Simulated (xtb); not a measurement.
xtb was given this input:
```
$ xtb mol.xyz --gfn 2 --chrg 2 --uhf 1 --json

# file mol.xyz
4

C      0.14277263    -0.00896264     0.68359394
Cl    -0.04722300     1.45620990    -0.14607964
Cl    -0.05344861    -1.45182812    -0.18290682
H      0.85478161    -0.02071447     1.49120632
```

Task: What does this run give for the total energy, partial charges in atom order?

Result: 
The total energy is -10.3617 Eh and the partial charges in atom order comes out as C1 0.18, Cl2 0.70, Cl3 0.70, H4 0.42.
